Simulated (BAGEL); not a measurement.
# ROHF/6-31G(d) (density fitting with qzvpp-jkfit, spherical functions) run of SiH2ClO (SMILES O[SiH]Cl)

Aim: the energy change on altering one bond length of SiH2ClO at ROHF/6-31G* (density fitting with qzvpp-jkfit, spherical functions), from 2 runs. 

The results are computed with BAGEL 1.2.2.

### 1 The structure to begin with

The species is SiH2ClO (5 atoms), meant as a doublet with charge 0. SMILES: `O[SiH]Cl`. Geometry: relaxed at PBE0-D4/def2-TZVP. This is one conformer, not always the lowest.

Bond lengths: O1–Si2 1.639 Å, Si2–Cl3 2.065 Å, O1–H4 0.959 Å, Si2–H5 1.488 Å. Angles: O1–Si2–Cl3 111.1°, O1–Si2–H5 105.3°, Cl3–Si2–H5 108.3°, Si2–O1–H4 118.3°.

### 2 The energy at ROHF/6-31G(d) (density fitting with qzvpp-jkfit, spherical functions)

The input, job.json:

```json
{ "bagel" : [

{
  "title" : "molecule",
  "basis" : "6-31gs.json",
  "df_basis" : "qzvpp-jkfit",
  "angstrom" : true,
  "geometry" : [
    { "atom" : "O", "xyz" : [   -0.806100,   -0.432000,   -0.746500 ] },
    { "atom" : "Si", "xyz" : [   -0.092300,    0.479800,    0.414000 ] },
    { "atom" : "Cl", "xyz" : [    1.606600,   -0.440800,    1.143600 ] },
    { "atom" : "H", "xyz" : [   -1.024100,   -1.343200,   -0.540000 ] },
    { "atom" : "H", "xyz" : [    0.316000,    1.736300,   -0.271100 ] }
  ]
},
{
  "title" : "rohf",
  "nopen" : 1
},
{
  "title" : "print",
  "file" : "orbitals.molden",
  "orbitals" : true
}

]}
```

The basis set 6-31G* is read from a file made from the Basis Set Exchange's data (not shown).

On the command line:

```
$ BAGEL_NUM_THREADS=1 BAGEL job.json > job.out
```

What it wrote:

```text
* using 1 threads per process

  ===============================================================
  ===============================================================

  *** Geometry ***

  { "atom" : "O", "xyz" : [     -1.523308,     -0.816362,     -1.410681 ] },
  { "atom" : "Si", "xyz" : [     -0.174422,      0.906691,      0.782347 ] },
  { "atom" : "Cl", "xyz" : [      3.036034,     -0.832991,      2.161091 ] },
  { "atom" : "H", "xyz" : [     -1.935269,     -2.538280,     -1.020452 ] },
  { "atom" : "H", "xyz" : [      0.597153,      3.281131,     -0.512305 ] },

  Number of auxiliary basis functions:      369

  Since a DF basis is specified, we compute 2- and 3-index integrals:
    o Being stored without compression. Storage requirement is 0.009 GB

  Number of basis functions:       54
  Number of electrons      :       41

    * METHOD: MOLECULE                             0.15

  *** Open-shell HF ***

  === Nuclear Repulsion ===
   141.0093849227

      * DIIS with orbital gradients will be used.

  === ROHF iteration (6-31gs.json) ===
      0       -824.28912233          0.05115522           0.06
      1       -824.39634375          0.03471415           0.06
      2       -824.43642721          0.02312118           0.06
      3       -824.46561699          0.00144521           0.06
      4       -824.46620204          0.00057349           0.06
      5       -824.46635939          0.00017974           0.05
      6       -824.46639561          0.00003338           0.05
      7       -824.46641203          0.00001008           0.06
      8       -824.46641366          0.00000387           0.07
      9       -824.46641382          0.00000160           0.10
     10       -824.46641388          0.00000058           0.06
     11       -824.46641389          0.00000019           0.05
     12       -824.46641389          0.00000007           0.05
     13       -824.46641389          0.00000003           0.05
     14       -824.46641388          0.00000001           0.05
     15       -824.46641388          0.00000000           0.06
    * SCF iteration converged.

    * S^2 (ROHF) is 0.7500

    * Permanent dipole moment:
           (    0.693706,     0.131831,    -0.163341) a.u.

    * METHOD: ROHF                                 1.08

    * METHOD: PRINT                                0.01

  ===============================================================
```

Run time: 2.3 s. Hardware: 1 thread of Intel Xeon Platinum 8488C (Sapphire Rapids), shared host; peak memory 0.08 GiB.

### 3 The distorted shape, same level

The input, input.json:

```json
{ "bagel" : [

{
  "title" : "molecule",
  "basis" : "6-31gs.json",
  "df_basis" : "qzvpp-jkfit",
  "angstrom" : "true",
  "geometry" : [
    { "atom" : "O", "xyz" : [   -1.655571,    0.028311,   -1.111309 ] },
    { "atom" : "Si", "xyz" : [   -0.941771,    0.940111,    0.049191 ] },
    { "atom" : "Cl", "xyz" : [    1.606600,   -0.440800,    1.143600 ] },
    { "atom" : "H", "xyz" : [   -1.873571,   -0.882889,   -0.904809 ] },
    { "atom" : "H", "xyz" : [   -0.533471,    2.196611,   -0.635909 ] }
  ]
},
{ "title" : "rohf", "nopen" : 1 },
{ "title" : "print", "file" : "orbitals.molden", "orbitals" : "true" }

]}
```

The basis set 6-31G* is read from a file made from the Basis Set Exchange's data (not shown).

On the command line:

```
$ BAGEL_NUM_THREADS=1 BAGEL input.json > input.out
```

What it wrote:

```text
* using 1 threads per process

  ===============================================================
  ===============================================================

  *** Geometry ***

  { "atom" : "O", "xyz" : [     -3.128576,      0.053500,     -2.100070 ] },
  { "atom" : "Si", "xyz" : [     -1.779689,      1.776552,      0.092958 ] },
  { "atom" : "Cl", "xyz" : [      3.036034,     -0.832991,      2.161091 ] },
  { "atom" : "H", "xyz" : [     -3.540536,     -1.668418,     -1.709841 ] },
  { "atom" : "H", "xyz" : [     -1.008114,      4.150993,     -1.201694 ] },

  Number of auxiliary basis functions:      369

  Since a DF basis is specified, we compute 2- and 3-index integrals:
    o Being stored without compression. Storage requirement is 0.009 GB

  Number of basis functions:       54
  Number of electrons      :       41

    * METHOD: MOLECULE                             0.13

  *** Open-shell HF ***

  === Nuclear Repulsion ===
   113.9152579462

      * DIIS with orbital gradients will be used.

  === ROHF iteration (6-31gs.json) ===
      0       -824.13993016          0.05241160           0.08
      1       -824.27718904          0.03831062           0.08
      2       -824.33013829          0.02644065           0.07
      3       -824.37014034          0.00185912           0.08
      4       -824.37124236          0.00102783           0.08
      5       -824.37169201          0.00043836           0.08
      6       -824.37185395          0.00016962           0.08
      7       -824.37192727          0.00009149           0.08
      8       -824.37194659          0.00003799           0.08
      9       -824.37195919          0.00001204           0.08
     10       -824.37196964          0.00000600           0.08
     11       -824.37197208          0.00000332           0.07
     12       -824.37197213          0.00000132           0.08
     13       -824.37197220          0.00000061           0.08
     14       -824.37197237          0.00000025           0.08
     15       -824.37197250          0.00000007           0.07
     16       -824.37197255          0.00000003           0.07
     17       -824.37197255          0.00000002           0.08
     18       -824.37197255          0.00000001           0.08
    * SCF iteration converged.

    * S^2 (ROHF) is 0.7500

    * Permanent dipole moment:
           (    2.802463,    -0.997927,     0.774140) a.u.

    * METHOD: ROHF                                 1.61

    * METHOD: PRINT                                0.01

  ===============================================================
```

Run time: 3 s. Hardware: 1 thread of Intel Xeon Platinum 8488C (Sapphire Rapids), shared host; peak memory 0.08 GiB.

### 4 Results

At ROHF/6-31G* (density fitting with qzvpp-jkfit, spherical functions):

| quantity | value |
| --- | --- |
| first shape: total energy | -824.46641 Eh |
| first shape: dipole moment | 1.84 D |
| first shape: ⟨S²⟩ | 0.750 |
| distorted shape: total energy | -824.37197 Eh |
| distorted shape: dipole moment | 7.81 D |
| distorted shape: ⟨S²⟩ | 0.750 |
| energy change with the Si2–Cl3 bond stretched from 2.065 to 3.098 Å | 2.570 eV |

**Reading.** With the Si2–Cl3 bond stretched from 2.065 to 3.098 Å the energy rises by 2.57 eV (59 kcal/mol). The first shape isn't relaxed at this level, so the change isn't measured from a minimum.
